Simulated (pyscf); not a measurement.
# Four-centre exchange: H₂Se + Cl–Ge:–Cl [singlet] → Cl–Ge:–SeH [singlet] + HCl

Gas phase, singlet surface, charge 0. Bonds broken: Se1–H2, Cl4–Ge5. Bonds formed: Se1–Ge5, H2–Cl4. Optimised with ωB97X-D3(BJ)/def2-SVP in PySCF.

Transition state (Å):

```xyz
6

Se     0.2307    -0.6512     0.4755
H     -1.4787    -0.2908     0.8006
H     -0.0844    -2.0520     0.1624
Cl    -2.8595     0.1372     0.2612
Ge    -1.0560     0.3137    -1.4977
Cl    -0.4554     2.3427    -0.9122
```

One imaginary mode, 764i cm⁻¹; descent along it reached the two sides named, in the forms told below.

```csv
bond,change,reactant side (Å),saddle,product side
Se1–H2,breaks,1.464,1.777,2.7
Cl4–Ge5,breaks,2.222,2.525,3.0
Se1–Ge5,forms,2.8,2.546,2.379
H2–Cl4,forms,3.0,1.543,1.293
```

Electronic energies relative to the separated reactants (kJ/mol):

```
level                   barrier  reaction energy  reverse barrier
----------------------  -------  ---------------  ---------------
ωB97X-D3(BJ)/def2-TZVP      8.4             +2.8              5.6
PBE/def2-TZVP              -4.1             +9.4            -13.6
r²SCAN/def2-TZVP           -0.7             +9.3            -10.0
B3LYP-D3(BJ)/def2-TZVP     11.0            +11.5             -0.5
PBE0-D3(BJ)/def2-TZVP      -1.6             +7.2             -8.9
M06-2X/def2-TZVP           22.4            +13.7              8.7
ωB97M-D3(BJ)/def2-TZVP     30.0            +16.3             13.7
HF/def2-TZVP              104.7            +21.4             83.3
```

With ωB97M-D3(BJ)/def2-TZVP energies and thermal terms (ideal gas, 1 atm, RRHO with modes under 100 cm⁻¹ raised to 100, one conformer, R ln 2 for chiral ones without a mode under 150 cm⁻¹), in kJ/mol:

```
T (K)   ΔH‡    ΔG‡     ΔH     ΔG
-----  ----  -----  -----  -----
298    25.1   70.9  +18.5  +20.8
600    27.7  116.4  +20.3  +22.4
900    31.3  160.0  +21.8  +23.0
1200   34.8  202.3  +23.0  +23.3
```

On the reactant side the descent ends in an adduct with a Ge–Se contact, 54.3 kJ/mol under the separated species and 62.7 kJ/mol under the saddle at ωB97X-D3(BJ)/def2-TZVP. On the product side the descent ends in a complex, 23.5 kJ/mol under the separated species and 29.1 kJ/mol under the saddle at ωB97X-D3(BJ)/def2-TZVP. At PBE, r²SCAN, PBE0-D3(BJ) the saddle lies under the separated reactants, which points to a path from their complex (located at ωB97X-D3(BJ) alone). At PBE, r²SCAN, B3LYP-D3(BJ), PBE0-D3(BJ) the saddle lies under the separated products, which points to a path from their complex (located at ωB97X-D3(BJ) alone), and parting the products costs more than the saddle. What is counted as formed (Ge–Se) is already present as a longer contact in the reactant adduct; forming that adduct is a step of its own. This is the saddle that the search found; another between the same sides may lie lower. Elements up to Kr have no core potential and no relativistic terms here.
